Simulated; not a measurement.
A nudged elastic band was laid between two geometries of ClH3Si (5 atoms, charge 0, multiplicity 1).

Level of theory: RKS r2SCAN-D4/def2-TZVP.

```yaml
movable_images: 7
climbing_image: yes
spring: 5.0 eV/Å²
optimiser: quadratic models (default)
start_path: through a guess of the saddle point
force_threshold: 0.03 eV/Å
iteration_limit: 60
end_points: relaxed
```

Image 0:

```xyz
5
Properties=species:S:1:pos:R:3
Si 0.240 -0.006 0.170
H 0.228 -0.035 1.648
H 1.630 -0.035 -0.334
H -0.461 1.199 -0.326
Cl -0.746 -1.670 -0.527
```

Image 8:

```xyz
5
Properties=species:S:1:pos:R:3
Si 0.209 0.085 -0.819
H 0.819 0.141 1.176
H 1.407 -0.107 0.724
H -0.641 1.003 0.051
Cl -0.904 -1.668 -0.501
```

**Question.** Which bonds break or form, and what moves?

**Answer.** Bonds broken: Si1–H2, Si1–H3. Bonds formed: H2–H3. ClH3Si becomes ClHSi + H2.

**Question.** Give the energies along the band, and the barrier.

**Answer.** The run converged. The highest image is number 5 of 0 to 8, 2.67 eV above the first end and 0.45 eV above the last; the last end lies 2.22 eV above the first. A vibrational analysis at the climbing image gives one clearly imaginary mode, 1130i cm⁻¹: a first-order saddle point. The orbitals stay closed-shell, which can raise the energy where a bond breaks towards radicals; this wasn't checked here.

```
image  path coordinate (Å)  energy (eV)  Si1–H2 (Å)  Si1–H3 (Å)  H2–H3 (Å)
    0                 0.00         0.00        1.48        1.48       2.43
    1                 0.26         0.17        1.45        1.48       2.20
    2                 0.52         0.71        1.44        1.47       1.95
    3                 0.78         1.54        1.48        1.46       1.70
    4                 1.04         2.35        1.56        1.47       1.46
    5                 1.29         2.67        1.67        1.51       1.20
    6                 1.51         2.48        1.76        1.60       0.97
    7                 1.72         2.25        1.91        1.77       0.82
    8                 1.94         2.22        2.09        1.96       0.78
```

**Question.** What is the geometry of the highest image?

**Answer.** 
```xyz
5
Properties=species:S:1:pos:R:3
Si 0.273 0.015 -0.485
H 0.542 0.102 1.157
H 1.477 -0.092 0.427
H -0.554 1.155 -0.013
Cl -0.847 -1.727 -0.455
```

**Question.** What are the harmonic wavenumbers there?

**Answer.** 1130i, 527, 552, 642, 700, 1040, 1584, 2153, 2227 cm⁻¹.

Run time: 49 s on 2 threads of Intel(R) Xeon(R) 6975P-C (Granite Rapids) (shared host), peak memory 0.17 GiB.
